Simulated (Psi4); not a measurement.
# A workflow on NH2 (SMILES [NH2])

Wanted: a geometry optimisation (doublet NH2, UPBE/def2-SVPD), then the energy (singlet [NH2]+, PBE/def2-SVPD), then a structure relaxation (singlet [NH2]+, PBE/def2-SVPD), then a single-point energy (singlet [NH2]−, PBE/def2-SVPD), then a geometry optimisation (singlet [NH2]−, PBE/def2-SVPD) of H2N. 

Program for the calculation: Psi4 1.11.

## Step 1: The molecule

NH2 has 3 atoms, charge 0, and is taken as a doublet. SMILES: `[NH2]`. The shape is that of a PBE0-D4/def2-TZVP optimisation. The run starts from this shape.

Bond lengths: N1–H2 1.027 Å, N1–H3 1.027 Å. Angles: H2–N1–H3 103.1°.

## Step 2: A geometry optimisation at UPBE/def2-SVPD (density fitting) (run 1)

File calc.py:

```python
import psi4

psi4.set_memory(1600000000)
psi4.set_num_threads(1)
psi4.set_output_file('h2n.out', False)

molecule = psi4.geometry("""
0 2
N      0.337090    -0.200010     0.166180
H      0.130750     0.805920     0.159430
H     -0.467840    -0.605900    -0.325600
symmetry c1
""")

psi4.set_options({
    'basis': 'def2-SVPD',
    'reference': 'uks',
})

e = psi4.optimize('pbe', molecule=molecule)
print(f'pbe energy: {e:.10f} Eh')
molecule.save_xyz_file('final.xyz', False)
```

Started as:

```console
$ python calc.py
```

h2n.out:

```text
Psi4 1.11 release

gradient() will perform analytic gradient computation.

   => Loading Basis Set <=

    Name: DEF2-SVPD
    Role: ORBITAL
    Keyword: BASIS

         ---------------------------------------------------------
                                   SCF
                              UKS Reference
                        1 Threads,   1525 MiB Core
         ---------------------------------------------------------

  ==> Geometry <==

    Molecular point group: c1
    Full point group: Cs

    Geometry (in Angstrom), charge = 0, multiplicity = 2:

       Center              X                  Y                   Z               Mass
    ------------   -----------------  -----------------  -----------------  -----------------
         N            0.070846897998    -0.037917911381    -0.000000000000    14.003074004430
         H           -0.112718276124     0.972438832472    -0.000000000000     1.007825032230
         H           -0.871653339911    -0.445594090402     0.000000000000     1.007825032230

  Running in c1 symmetry.

  Rotational constants: A =     23.45990  B =     12.93238  C =      8.33672 [cm^-1]
  Rotational constants: A = 703310.04091  B = 387703.06553  C = 249928.67388 [MHz]
  Nuclear repulsion =    7.543471872528530

  Charge       = 0
  Multiplicity = 2
  Electrons    = 9
  Nalpha       = 5
  Nbeta        = 4

  ==> Algorithm <==

  SCF Algorithm Type is DF.
  DIIS enabled.
  MOM disabled.
  Fractional occupation disabled.
  Guess Type is SAD.
  Energy threshold   = 1.00e-08
  Density threshold  = 1.00e-08
  Integral threshold = 1.00e-12

  ==> Primary Basis <==

  Basis Set: DEF2-SVPD
    Blend: DEF2-SVPD
    Number of shells: 16
    Number of basis functions: 36
    Number of Cartesian functions: 38
    Spherical Harmonics?: true
    Max angular momentum: 2

  ==> DFT Potential <==

   => LibXC <=

    Version 7.1.2

   => Composite Functional: PBE <=

    PBE GGA Exchange-Correlation Functional

    Deriv               =              1
    GGA                 =           TRUE
    Meta                =          FALSE

    Exchange Hybrid     =          FALSE
    MP2 Hybrid          =          FALSE

   => Exchange Functionals <=

    1.0000     XC_GGA_X_PBE

   => Correlation Functionals <=

    1.0000     XC_GGA_C_PBE

   => LibXC Density Thresholds  <==

    XC_GGA_C_PBE:  1.00E-12
    XC_GGA_X_PBE:  1.00E-15

   => Molecular Quadrature <=

    Radial Scheme          =       TREUTLER
    Pruning Scheme         =           NONE
    Nuclear Scheme         =       TREUTLER

    Blocking Scheme        =         OCTREE
    BS radius alpha        =              1
    Pruning alpha          =              1
    Radial Points          =             75
    Spherical Points       =            302
    Total Points           =          66278
    Total Blocks           =            547
    Max Points             =            255
    Max Functions          =             36
    Weights Tolerance      =       1.00E-15

   => Loading Basis Set <=

    Name: (DEF2-SVPD AUX)
    Role: JKFIT
    Keyword: DF_BASIS_SCF

  ==> Integral Setup <==

  DFHelper Memory: AOs need 0.001 GiB; user supplied 1.048 GiB.
  SCF_SUBTYPE=INCORE selected. In-core MEM_DF algorithm will be used.
  Using in-core AOs.

  ==> MemDFJK: Density-Fitted J/K Matrices <==

    J tasked:                   Yes
    K tasked:                    No
    wK tasked:                   No
    Memory [MiB]:              1073
    Algorithm:                 Core
    Schwarz Cutoff:           1E-12
    Mask sparsity (%):       0.0000
    Fitting Condition:        1E-10

   => Auxiliary Basis Set <=

  Basis Set: (DEF2-SVPD AUX)
    Blend: DEF2-UNIVERSAL-JKFIT
    Number of shells: 37
    Number of basis functions: 113
    Number of Cartesian functions: 133
    Spherical Harmonics?: true
    Max angular momentum: 4

  Cached 100.0% of DFT collocation blocks in 0.069 [GiB].

  Minimum eigenvalue in the overlap matrix is 2.8531881823E-03.
  Reciprocal condition number of the overlap matrix is 5.5672358385E-04.
    Using symmetric orthogonalization.

  ==> Pre-Iterations <==

  SCF Guess: Superposition of Atomic Densities via on-the-fly atomic UHF (no occupation information).

   -------------------------
    Irrep   Nso     Nmo
   -------------------------
     A         36      36
   -------------------------
    Total      36      36
   -------------------------

  ==> Iterations <==

                           Total Energy        Delta E     RMS |[F,P]|

   @DF-UKS iter SAD:   -55.40373740621734   -5.54037e+01   0.00000e+00
   @DF-UKS iter   1:   -55.64903793366717   -2.45301e-01   1.37147e-02 ADIIS/DIIS
   @DF-UKS iter   2:   -55.41176093240998    2.37277e-01   2.26361e-02 ADIIS/DIIS
   @DF-UKS iter   3:   -55.76767651814822   -3.55916e-01   6.01676e-04 ADIIS/DIIS
   @DF-UKS iter   4:   -55.76789357565216   -2.17058e-04   1.76816e-04 ADIIS/DIIS
   @DF-UKS iter   5:   -55.76791617579297   -2.26001e-05   3.71476e-05 DIIS
   @DF-UKS iter   6:   -55.76791737758812   -1.20180e-06   6.10430e-06 DIIS
   @DF-UKS iter   7:   -55.76791743043054   -5.28424e-08   8.97216e-07 DIIS
   @DF-UKS iter   8:   -55.76791743182778   -1.39723e-09   1.30829e-07 DIIS
   @DF-UKS iter   9:   -55.76791743184656   -1.87796e-11   1.08046e-08 DIIS
   @DF-UKS iter  10:   -55.76791743184670   -1.42109e-13   6.84728e-10 DIIS
  Energy and wave function converged.

  ==> Post-Iterations <==

   Electrons on quadrature grid:
      Nalpha   =    5.0000000656 ; deviation = 6.560e-08
      Nbeta    =    4.0000000659 ; deviation = 6.592e-08
      Ntotal   =    9.0000001315 ; deviation = 1.315e-07

   @Spin Contamination Metric:   2.736714270E-03
[... 1 line left out ...]
   @S^2 Observed:                7.527367143E-01
[... 1 line left out ...]
   @S   Observed:                5.000000000E-01
[... 38 lines left out ...]
  @DF-UKS Final Energy:   -55.76791743184670
[... 4 lines left out ...]
    One-Electron Energy =                 -90.0542774163116064
[... 1 line left out ...]
    DFT Exchange-Correlation Energy =      -7.5014977739454043
[... 1 line left out ...]
    VV10 Nonlocal Energy =                  0.0000000000000000
[... 24 lines left out ...]
 Dipole X            :          0.3186501           -0.9230241           -0.6043740
[... 1 line left out ...]
 Dipole Z            :         -0.0000000            0.0000000           -0.0000000
[... 111 lines left out ...]
	                                 ==> Convergence Check <==
[... 6 lines left out ...]
	   Step    Total Energy     Delta E     Max Force     RMS Force      Max Disp      RMS Disp   ~
[... 76 lines left out ...]
    Weights Tolerance      =       1.00E-15
[... 41 lines left out ...]
   @DF-UKS iter   0:   -55.75972904596492   -5.57597e+01   9.55312e-04
[... 1 line left out ...]
   @DF-UKS iter   2:   -55.76815712748917   -6.78418e-06   1.55780e-04 ADIIS/DIIS
[... 1 line left out ...]
   @DF-UKS iter   4:   -55.76817213851881   -2.15535e-06   2.77459e-06 DIIS
[... 1 line left out ...]
   @DF-UKS iter   6:   -55.76817214371380   -1.37135e-12   5.74381e-09 DIIS
[... 9 lines left out ...]
   @Spin Contamination Metric:   2.793148747E-03
[... 1 line left out ...]
   @S^2 Observed:                7.527931487E-01
[... 1 line left out ...]
   @S   Observed:                5.000000000E-01
[... 8 lines left out ...]
  @DF-UKS Final Energy:   -55.76817214371380
[... 4 lines left out ...]
    One-Electron Energy =                 -89.8919434639213364
[... 1 line left out ...]
    DFT Exchange-Correlation Energy =      -7.4917005623920945
[... 1 line left out ...]
    VV10 Nonlocal Energy =                  0.0000000000000000
[... 24 lines left out ...]
 Dipole X            :          0.3343571           -0.9359160           -0.6015589
[... 1 line left out ...]
 Dipole Z            :         -0.0000000            0.0000000           -0.0000000
[... 80 lines left out ...]
	                                 ==> Convergence Check <==
[... 6 lines left out ...]
	   Step    Total Energy     Delta E     Max Force     RMS Force      Max Disp      RMS Disp
[... 65 lines left out ...]
    Weights Tolerance      =       1.00E-15
[... 21 lines left out ...]
   @DF-UKS iter   0:   -55.76796554538653   -5.57680e+01   1.24023e-04
[... 1 line left out ...]
   @DF-UKS iter   2:   -55.76817973921860    6.29671e-07   4.49531e-05 DIIS
[... 1 line left out ...]
   @DF-UKS iter   4:   -55.76818100391085   -6.05966e-09   2.39203e-07 DIIS
[... 1 line left out ...]
   @DF-UKS iter   6:   -55.76818100395123   -3.19744e-13   2.88376e-09 DIIS
[... 9 lines left out ...]
   @Spin Contamination Metric:   2.796904148E-03
[... 1 line left out ...]
   @S^2 Observed:                7.527969041E-01
[... 1 line left out ...]
   @S   Observed:                5.000000000E-01
[... 1 line left out ...]
    Orbital Energies [Eh]
    ---------------------

    Alpha Occupied:

       1A    -14.032325     2A     -0.768032     3A     -0.423112
       4A     -0.284213     5A     -0.273859

    Alpha Virtual:

       6A      0.007205     7A      0.075899     8A      0.152404
       9A      0.153217    10A      0.180923    11A      0.202430
      12A      0.204179    13A      0.311266    14A      0.341209
[... 6 lines of this table left out ...]
      33A      2.471941    34A      2.671498    35A      2.968518
      36A      3.361920

    Beta Occupied:

       1A    -14.013866     2A     -0.724074     3A     -0.409417
       4A     -0.262179

    Beta Virtual:

       5A     -0.164324     6A      0.015836     7A      0.080420
       8A      0.156322     9A      0.181985    10A      0.190108
      11A      0.203403    12A      0.213810    13A      0.326345
[... 7 lines of this table left out ...]
      35A      3.020054    36A      3.373659

    Final Occupation by Irrep:
              A
    DOCC [     4 ]
    SOCC [     1 ]
    NA   [     5 ]
    NB   [     4 ]

  @DF-UKS Final Energy:   -55.76818100395123

   => Energetics <=

    Nuclear Repulsion Energy =              7.4461362046254180
    One-Electron Energy =                 -89.8780261016320026
    Two-Electron Energy =                  34.1546072363469904
    DFT Exchange-Correlation Energy =      -7.4908983432916312
    Empirical Dispersion Energy =           0.0000000000000000
    VV10 Nonlocal Energy =                  0.0000000000000000
    Total Energy =                        -55.7681810039512271

  UHF NO Occupations:
  HONO-2 :    3  A 1.9997255
  HONO-1 :    4  A 1.9990778
  HONO-0 :    5  A 1.0000000
  LUNO+0 :    6  A 0.0009222
  LUNO+1 :    7  A 0.0002745
  LUNO+2 :    8  A 0.0002021
  LUNO+3 :    9  A 0.0000002

Computation Completed

Properties will be evaluated at   0.000000,   0.000000,   0.000000 [a0]

Properties computed using the SCF density matrix

 Multipole Moments:

 ------------------------------------------------------------------------------------
     Multipole            Electronic (a.u.)      Nuclear  (a.u.)        Total (a.u.)
 ------------------------------------------------------------------------------------

 L = 1.  Multiply by 2.5417464519 to convert [e a0] to [Debye]
 Dipole X            :          0.3394818           -0.9426206           -0.6031387
 Dipole Y            :         -0.1816919            0.5044940            0.3228022
 Dipole Z            :          0.0000000            0.0000000            0.0000000
 Magnitude           :                                                    0.6840889

 ------------------------------------------------------------------------------------

	total time  =          1 seconds =       0.02 minutes

         ------------------------------------------------------------
                                   SCF GRAD
         ------------------------------------------------------------

  ==> Geometry <==

    Molecular point group: c1
    Full point group: Cs

    Geometry (in Angstrom), charge = 0, multiplicity = 2:

       Center              X                  Y                   Z               Mass
    ------------   -----------------  -----------------  -----------------  -----------------
         N            0.072351028291    -0.038722539140    -0.000000000000    14.003074004430
         H           -0.120034095981     0.983882224167    -0.000000000000     1.007825032230
         H           -0.885236433184    -0.445857702180     0.000000000000     1.007825032230

  Nuclear repulsion =    7.446136204625418

   => Molecular Quadrature <=

    Radial Scheme          =       TREUTLER
    Pruning Scheme         =           NONE
    Nuclear Scheme         =       TREUTLER

    Blocking Scheme        =         OCTREE
    BS radius alpha        =              1
    Pruning alpha          =              1
    Radial Points          =             75
    Spherical Points       =            302
    Total Points           =          66287
    Total Blocks           =            548
    Max Points             =            256
    Max Functions          =             36
    Weights Tolerance      =       1.00E-15

  -Total Gradient:
     Atom            X                  Y                   Z
    ------   -----------------  -----------------  -----------------
       1       -0.000113237444     0.000060685532     0.000000000000
       2        0.000065183092    -0.000018314911    -0.000000000000
       3        0.000051310803    -0.000044113471     0.000000000000

	total time  =          0 seconds =       0.00 minutes

    			-----------------------------------------

    			 OPTKING 3.0: for geometry optimizations

    			        with contributions from

    			-----------------------------------------

	                            ===> Fragment 1 <==

	 Z (Atomic Numbers)          Masses                          Geom
	       7.000000            14.003074          0.13672363 -0.07317499 -0.00000000
	       1.000000             1.007825         -0.22683157  1.85926794 -0.00000000
	       1.000000             1.007825         -1.67285441 -0.84254895  0.00000000

	 - Coordinate -           - BOHR/RAD -       - ANG/DEG -
	 R(1,2)           =         1.966344           1.040544
	 R(1,3)           =         1.966344           1.040544
	 B(2,1,3)         =         1.786850         102.378969

	        --- Internal Coordinate Step in ANG or DEG, aJ/ANG or AJ/DEG ---
	-------------------------------------------------------------------------------
	           Coordinate      Previous         Force          Change          New
	           ----------      --------        ------          ------        ------
	               R(1,2)       1.04054        0.00024        0.00007       1.04061
	               R(1,3)       1.04054        0.00024        0.00007       1.04061
	             B(2,1,3)     102.37897       -0.00001       -0.04758     102.33139
	-------------------------------------------------------------------------------

	                                 ==> Convergence Check <==

	Measures of convergence in internal coordinates in au.

	Criteria marked as inactive (o), active & met (*), and active & unmet ( ).

	----------------------------------------------------------------------------------------------
	   Step    Total Energy     Delta E     Max Force     RMS Force      Max Disp      RMS Disp
	----------------------------------------------------------------------------------------------
	  Convergence Criteria     1.00e-06 *    3.00e-04 *             o    1.20e-03 *             o
	----------------------------------------------------------------------------------------------
	     3     -55.76818100   -8.86e-06      1.17e-04 *    7.19e-05 o    8.30e-04 *    4.91e-04 o  ~
	----------------------------------------------------------------------------------------------

Next Geometry in Ang
	Fragment 1 (Ang)

	    N   0.0725746193  -0.0388422491  -0.0000000000
	    H  -0.1202480083   0.9837513116  -0.0000000000
	    H  -0.8852461118  -0.4456070797   0.0000000000

    Final optimized geometry and variables:
    Molecular point group: c1
    Full point group: Cs

    Geometry (in Angstrom), charge = 0, multiplicity = 2:

    N            0.072351028291    -0.038722539140    -0.000000000000
    H           -0.120034095981     0.983882224167    -0.000000000000
    H           -0.885236433184    -0.445857702180     0.000000000000

[set-up sections that repeat, and orbital energies of the middle runs, are left out above]
```

On the terminal:

```text
Optimizer: Optimization complete!
pbe energy: -55.7681810040 Eh
```

Run time: 5.1 s. Hardware: 1 thread of Intel Xeon 6975P-C (Granite Rapids), shared host; peak memory 0.29 GiB.

Steps, from the record of the run:

```csv
step,energy from the first frame kept (eV),largest force (eV/Å)
0,0.0000,0.6714
1,-0.0069,0.0983
2,-0.0072,0.0066
```

After the run. Bond lengths: N1–H2 1.041 Å, N1–H3 1.041 Å. Angles: H2–N1–H3 102.4°.

## Step 3: The singlet cation: a single-point energy at PBE/def2-SVPD (density fitting) (run 2)

File calc.inp:

```
memory 1600 mb

molecule {
  1 1
  N      0.338441    -0.200811     0.166846
  H      0.123838     0.817313     0.156806
  H     -0.479696    -0.606162    -0.332229
  symmetry c1
}

set basis def2-SVPD
set reference rks

energy_value, wavefunction = energy("pbe", return_wfn=True)
```

Started as:

```console
$ psi4 -i calc.inp -o calc.out -n 1
```

calc.out, shortened:

```text
[...]
  Running in c1 symmetry.
[...]
  Nuclear repulsion =    7.446136542270779
[...]
  Multiplicity = 1
[...]
  Nalpha       = 4
  Nbeta        = 4
[...]
    Number of basis functions: 36
[...]
   @DF-RKS iter   1:   -55.28831147163254    1.09107e-01   2.81201e-03 ADIIS/DIIS
[...]
   @DF-RKS iter   5:   -55.29306446887687   -9.46818e-07   5.91859e-07 DIIS
[...]
    Orbital Energies [Eh]
    ---------------------
    Doubly Occupied:
       1A    -14.550535     2A     -1.194898     3A     -0.839815
       4A     -0.697592
[...]
  @DF-RKS Final Energy:   -55.29306446887687
   => Energetics <=
    Nuclear Repulsion Energy =              7.4461365422707795
    One-Electron Energy =                 -85.8000091593772112
    Two-Electron Energy =                  30.1949353322183001
    DFT Exchange-Correlation Energy =      -7.1341271839887410
    Empirical Dispersion Energy =           0.0000000000000000
    VV10 Nonlocal Energy =                  0.0000000000000000
    Total Energy =                        -55.2930644688768709
[...]
```

It took 1.7 s on 1 thread of Intel Xeon 6975P-C (Granite Rapids), shared host; peak memory 0.26 GiB.

(Continued in part 2 of 3.)
